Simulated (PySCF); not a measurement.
Donors bound to In(F)3. Isolated molecules, 0 K electronic values unless said otherwise. One relaxed conformer stands for each flexible species; it need not be the lowest. Strings in code marks are SMILES.

Level of theory: PySCF with PBE0-D4/def2-TZVP // PBE0-D4/def2-SVP. All candidates: neutral, multiplicity 1. 

```json
{
 "HOMO–LUMO gap": "10.26 eV",
 "HOMO": "-9.43 eV",
 "dipole_moment": "4.03 D"
}
```

**Question.** Name which member has these values.
A. [In(F)3(N(CH3)3)]
B. [In(F)3(CH3CN)]
C. `CO`
D. `CC#N`

**Answer.** D, `CC#N`. The others give [In(F)3(CH3CN)]: 8.30 eV, -9.79 eV, 9.51 D; [In(F)3(N(CH3)3)]: 7.17 eV, -8.90 eV, 5.87 D; `CO`: 8.98 eV, -7.88 eV, 1.65 D
